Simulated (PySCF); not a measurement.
Isomers of C5H13N, from PBE0-D3(BJ)/def2-SVP geometry optimisation, gas phase (PySCF 2.14.0). One conformer each, no zero-point energy, no frequencies.

Question: Which is lower in electronic energy at this level?
A. `[CH3:1][CH2:2][CH2:3][CH2:4][NH:5][CH3:6]` with C1–C2–C3–C4 179°, C2–C3–C4–N5 177°, C3–C4–N5–C6 180°: A = 15812, B = 1182, C = 1142 MHz, dipole 0.83 D
B. `[CH3:1][CH:2]([CH3:3])[CH2:4][CH2:5][NH2:6]` with C1–C2–C4–C5 173°, C2–C4–C5–N6 -173°, C4–C5–N6–H 180° and -63°: A = 6788, B = 1729, C = 1487 MHz, dipole 1.24 D

Answer: B. That is `CC(C)CCN` (isopentylamine), 4.9 kcal/mol below the other.

```tsv
SMILES	mapped SMILES	E (Eh)	relative (kcal/mol)	relative (kJ/mol)	dipole (D)
CC(C)CCN	[CH3:1][CH:2]([CH3:3])[CH2:4][CH2:5][NH2:6]	-252.63242	0.0	0.0	1.24
CCCCNC	[CH3:1][CH2:2][CH2:3][CH2:4][NH:5][CH3:6]	-252.62454	4.9	20.7	0.83
```

Of two timed runs behind this (PBE0-D3(BJ)/def2-SVP geometry optimisation; inputs of 19 atoms), the shorter needed 34 s of wall time and the longer 68 s, on one thread of Arm Neoverse V1 (where recorded). Some hosts were shared with other jobs.
